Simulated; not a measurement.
Reaction: CH2O (formaldehyde, SMILES C=O) → CH2O+ (parent SMILES C=O, doublet) + e-
Each species at its own B3LYP-D3(BJ)/def2-TZVP minimum.

Wanted: adiabatic ionisation energy (0 K, harmonic B3LYP-D3(BJ) zero-point energies), in eV. UHF or UKS for unpaired electrons; spin-orbit terms are left out. CBS(X,Y): correlation extrapolated as X^-3, Hartree-Fock from the larger set (Q,5: extrapolated as (X+1)exp(-9√X)). A bracket is a step between two methods taken in the basis named. Functionals run without relativity, which enters their misses. Double hybrids freeze cores in their MP2 part. '+ core + X2C': CCSD(T) terms for core correlation (cc-pwCVTZ) and scalar relativity (cc-pVTZ-DK). The UHF reference of CH2O+ (parent SMILES C=O, doublet) is spin-contaminated (<S^2> up to 0.04 over the pure value in the sets run).

Measured: 10.88 eV (CCCBDB table in ASE).

### Question
What does PBE/def2-TZVPD give here, and how do the other levels compare?

### Answer
PBE gives 10.65 eV, 0.23 eV below it. Errors of the others: r2SCAN/def2-TZVPD -0.30; B3LYP/def2-TZVPD -0.09; B2PLYP/def2-TZVPD -0.08; CCSD(T)/CBS(cc-pVQZ,cc-pV5Z) + core + X2C 0.04; CCSD(T)/CBS(cc-pVQZ,cc-pV5Z) + [CCSDT(Q) - CCSD(T)]/cc-pVTZ + [CCSDTQ - CCSDT(Q)]/cc-pVDZ + core + X2C 0.02 eV. Nearer than PBE: B3LYP/def2-TZVPD, B2PLYP/def2-TZVPD, CCSD(T)/CBS(cc-pVQZ,cc-pV5Z) + core + X2C, CCSD(T)/CBS(cc-pVQZ,cc-pV5Z) + [CCSDT(Q) - CCSD(T)]/cc-pVTZ + [CCSDTQ - CCSDT(Q)]/cc-pVDZ + core + X2C.
